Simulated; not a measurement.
Born–Oppenheimer molecular dynamics of CH4AlF (7 atoms, charge 0, multiplicity 1). It starts from a rough guess of a transition structure, not a stationary point.

The calculation used an electronic-structure code, UKS PBE/6-31G.

```json
{
 "ensemble": "NVE (velocity Verlet)",
 "time step": "0.5 fs",
 "steps asked": "150",
 "starting velocities drawn for": "1000 K",
 "seed": "908495"
}
```

Frames 1 fs apart, positions in Å, forces in eV/Å.

Velocities at 5 fs (Å/ps):

```
Al 4.04 -4.43 -5.90
F -4.87 1.60 2.11
H 29.54 23.21 40.60
C -1.76 8.95 2.21
H 18.87 -12.89 20.20
H -37.06 -23.73 19.72
H -6.69 -4.88 11.28
```

```xyz
7
Properties=species:S:1:pos:R:3:forces:R:3 time_fs=5 energy_less_start_eV=0.127 T=811
Al -0.379 -0.660 -0.281 1.30 -1.21 -0.89
F -1.479 -2.296 -1.027 -0.43 0.76 0.52
H -0.124 -2.252 -1.241 0.16 0.76 0.40
C 0.380 1.076 0.574 1.01 0.50 -0.93
H 1.000 0.841 1.476 -0.31 -0.26 -0.24
H 1.216 1.506 -0.233 -2.36 -0.76 1.64
H -0.414 1.789 0.912 0.63 0.20 -0.50
7
Properties=species:S:1:pos:R:3:forces:R:3 time_fs=6 energy_less_start_eV=-0.063 T=1102
Al -0.374 -0.665 -0.286 1.20 -1.28 -0.82
F -1.484 -2.294 -1.024 -0.57 0.94 0.63
H -0.093 -2.225 -1.199 0.42 0.73 0.32
C 0.378 1.085 0.576 0.82 -0.26 0.11
H 1.017 0.827 1.494 -0.77 -0.06 -0.84
H 1.168 1.479 -0.206 -1.69 -0.32 1.05
H -0.418 1.785 0.920 0.59 0.25 -0.45
7
Properties=species:S:1:pos:R:3:forces:R:3 time_fs=7 energy_less_start_eV=-0.201 T=1313
Al -0.370 -0.670 -0.293 1.04 -1.32 -0.73
F -1.489 -2.292 -1.022 -0.70 1.13 0.73
H -0.059 -2.192 -1.153 0.71 0.66 0.22
C 0.378 1.094 0.578 -0.12 -1.29 1.52
H 1.027 0.812 1.504 -1.04 0.08 -1.16
H 1.105 1.450 -0.169 -0.34 0.42 -0.24
H -0.416 1.783 0.925 0.45 0.32 -0.35
7
Properties=species:S:1:pos:R:3:forces:R:3 time_fs=8 energy_less_start_eV=-0.189 T=1297
Al -0.365 -0.675 -0.299 0.79 -1.31 -0.60
F -1.495 -2.289 -1.019 -0.79 1.34 0.82
H -0.017 -2.152 -1.106 1.03 0.51 0.10
C 0.377 1.102 0.581 -1.80 -2.53 3.39
H 1.026 0.798 1.504 -1.10 0.17 -1.23
H 1.038 1.424 -0.135 1.64 1.40 -2.27
H -0.410 1.785 0.926 0.23 0.41 -0.22
7
Properties=species:S:1:pos:R:3:forces:R:3 time_fs=9 energy_less_start_eV=-0.157 T=1256
Al -0.359 -0.681 -0.306 0.45 -1.21 -0.44
F -1.501 -2.285 -1.016 -0.81 1.58 0.90
H 0.034 -2.107 -1.057 1.35 0.28 -0.04
C 0.374 1.108 0.587 -3.12 -3.44 4.56
H 1.016 0.786 1.492 -0.92 0.18 -1.02
H 0.987 1.412 -0.123 3.09 2.10 -3.90
H -0.402 1.791 0.926 -0.03 0.51 -0.07
7
Properties=species:S:1:pos:R:3:forces:R:3 time_fs=10 energy_less_start_eV=-0.389 T=1610
Al -0.354 -0.688 -0.313 -0.01 -1.04 -0.25
F -1.507 -2.281 -1.012 -0.72 1.84 0.97
H 0.098 -2.059 -1.009 1.66 -0.02 -0.20
C 0.370 1.111 0.597 -2.73 -3.23 3.18
H 0.996 0.775 1.470 -0.48 0.09 -0.51
H 0.964 1.419 -0.147 2.56 1.79 -3.26
H -0.394 1.801 0.924 -0.28 0.59 0.06
7
Properties=species:S:1:pos:R:3:forces:R:3 time_fs=11 energy_less_start_eV=-0.725 T=2122
Al -0.348 -0.695 -0.320 -0.52 -0.85 -0.08
F -1.514 -2.276 -1.007 -0.54 2.10 1.04
H 0.178 -2.012 -0.963 1.92 -0.34 -0.34
C 0.363 1.111 0.609 -1.57 -2.13 -0.08
H 0.973 0.766 1.444 0.21 -0.14 0.30
H 0.965 1.443 -0.200 0.89 0.80 -0.98
H -0.388 1.817 0.923 -0.39 0.56 0.14
7
Properties=species:S:1:pos:R:3:forces:R:3 time_fs=12 energy_less_start_eV=-0.893 T=2385
Al -0.343 -0.702 -0.327 -1.01 -0.76 0.01
F -1.521 -2.269 -1.003 -0.26 2.36 1.09
H 0.277 -1.968 -0.920 2.08 -0.54 -0.40
C 0.355 1.110 0.621 -1.04 -0.91 -3.02
H 0.951 0.754 1.420 0.96 -0.41 1.15
H 0.975 1.474 -0.264 -0.41 -0.09 1.03
H -0.386 1.839 0.924 -0.31 0.36 0.13
7
Properties=species:S:1:pos:R:3:forces:R:3 time_fs=13 energy_less_start_eV=-0.976 T=2518
Al -0.338 -0.709 -0.335 -1.32 -0.92 -0.03
F -1.528 -2.262 -0.997 0.06 2.58 1.13
H 0.395 -1.929 -0.880 2.04 -0.48 -0.34
C 0.345 1.108 0.630 -1.03 -0.02 -4.61
H 0.938 0.739 1.407 1.38 -0.54 1.57
H 0.982 1.505 -0.318 -1.04 -0.64 2.18
H -0.387 1.863 0.925 -0.09 0.03 0.09
7
Properties=species:S:1:pos:R:3:forces:R:3 time_fs=14 energy_less_start_eV=-1.137 T=2767
Al -0.334 -0.717 -0.342 -1.33 -1.33 -0.18
F -1.536 -2.253 -0.991 0.39 2.75 1.16
H 0.532 -1.894 -0.844 1.69 -0.15 -0.17
C 0.336 1.106 0.636 -0.86 0.36 -4.80
H 0.938 0.719 1.409 1.20 -0.34 1.25
H 0.978 1.530 -0.351 -1.25 -0.94 2.68
H -0.389 1.889 0.928 0.16 -0.34 0.05
7
Properties=species:S:1:pos:R:3:forces:R:3 time_fs=15 energy_less_start_eV=-1.383 T=3146
Al -0.330 -0.725 -0.349 -1.01 -1.85 -0.35
F -1.543 -2.243 -0.985 0.70 2.86 1.17
H 0.686 -1.861 -0.809 1.07 0.32 0.04
C 0.325 1.105 0.638 -0.39 0.29 -4.10
H 0.949 0.696 1.423 0.55 0.12 0.42
H 0.963 1.546 -0.359 -1.23 -1.09 2.78
H -0.389 1.910 0.931 0.31 -0.65 0.05
7
Properties=species:S:1:pos:R:3:forces:R:3 time_fs=16 energy_less_start_eV=-1.636 T=3536
Al -0.326 -0.734 -0.356 -0.50 -2.28 -0.47
F -1.549 -2.231 -0.978 0.97 2.91 1.17
H 0.849 -1.825 -0.774 0.30 0.73 0.19
C 0.314 1.103 0.637 0.10 -0.01 -3.09
H 0.966 0.674 1.440 -0.19 0.58 -0.45
H 0.936 1.552 -0.341 -1.02 -1.09 2.54
H -0.387 1.926 0.934 0.33 -0.84 0.10
```

Of the whole run (75 fs, mean temperature of the second half 3428 K): The conserved energy stayed within 1.2 meV per atom of its start (net change 0.38 meV per atom), so the integration is sound. The kinetic energy rose, since the run started high on the potential surface and went downhill. A run of 0.075 ps of so small a system gives no equilibrium averages. The orbitals were unrestricted but ended closed-shell. Limits of this set-up: no polarisation functions.

Run time: 4.2 min on 1 thread of Arm Neoverse V1, on a shared host, peak memory 0.1 GiB.
